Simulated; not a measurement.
The pair A = H2O (SMILES O) (first 3 atoms), B = CH5N (SMILES CN); geometry from B3LYP-D3(BJ)/def2-TZVP.
(charge 0, multiplicity 1):
```tsv
atom	x (Å)	y (Å)	z (Å)
O	0.0363	0.4871	0.4608
H	-0.3013	0.5275	1.3802
H	-0.5208	-0.1525	0.0081
C	0.3512	-0.3833	3.8232
N	-0.5836	0.6038	3.2717
H	1.3349	-0.2235	3.3823
H	0.0244	-1.3830	3.5359
H	0.4481	-0.3528	4.9143
H	-0.3037	1.5452	3.5220
H	-1.5180	0.4652	3.6374
```

Frozen-core correlation.

The values were computed with an electronic-structure code (Gaussian basis) for Hartree–Fock, density functionals and correlated methods. Values without a source in brackets are computed.

Total energies (hartree), monomers frozen at their geometry in the pair:

| structure | PBE/def2-TZVPPD | MP2/aug-cc-pVDZ | CCSD(T)/aug-cc-pVDZ |
|---|---|---|---|
| AB | -172.1641370 | -171.8466805 | -171.8994470 |
| A in the pair's basis | -76.3834865 | -76.2614164 | -76.2744942 |
| B in the pair's basis | -95.7687860 | -95.5746584 | -95.6147368 |
| A | -76.3834407 | -76.2606035 | -76.2736173 |
| B | -95.7686580 | -95.5733070 | -95.6133666 |

Problem. Work out the interaction energy without and with the counterpoise correction, and the superposition error, for each level.

Solution. 
E(AB) − E(A) − E(B), times 627.509 kcal/mol, with the monomers in their own basis and then in the pair's basis:
- PBE/def2-TZVPPD: -7.55 uncorrected, -7.45 corrected; the monomers gain 0.11 kcal/mol from borrowed functions
- MP2/aug-cc-pVDZ: -8.01 uncorrected, -6.66 corrected; the monomers gain 1.36 kcal/mol from borrowed functions
- CCSD(T)/aug-cc-pVDZ: -7.82 uncorrected, -6.41 corrected; the monomers gain 1.41 kcal/mol from borrowed functions

The program is a first-principles code.
